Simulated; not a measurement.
CuCl (zinc blende, F-43m), LDA in a plane-wave PAW code, all energies at zero smearing, with the estimated change up to a 700 eV cutoff added, with one set of potentials and settings (totals compare only within such a set). Cell of 2 atoms (1 Cu, 1 Cl): -7600.579 eV.

```tsv
element	reference phase	E (eV/atom)
Cu	Fm-3m, 1 atoms in the cell	-6555.7252
Cl	Cmce, 4 atoms in the cell	-1044.0605
```

Formation energy per atom, worked out: (-7600.579 − 1×(-6555.7252) − 1×(-1044.0605))/2 = -0.397 eV/atom (-38 kJ per mol of atoms), at 0 K, without zero-point energy or fitted corrections.

Measured, for comparison: ΔH_f (eV/atom) -0.71 [room temperature; 298 K; as given in CRC Handbook of Chemistry and Physics, Standard Thermodynamic Properties of Chemical Substances] against -0.40. The calculation is for a static lattice.

The LDA relaxation kept the symmetry of its start. The run is not spin-polarised. The references are the lowest solids computed at this level, not always the standard phases (solids in place of the gases).

Potentials: the earlier of the program's two PAW sets. The files were generated under PBE; for other functionals the program regenerates the frozen cores, and for LDA and PBEsol the local potential too.
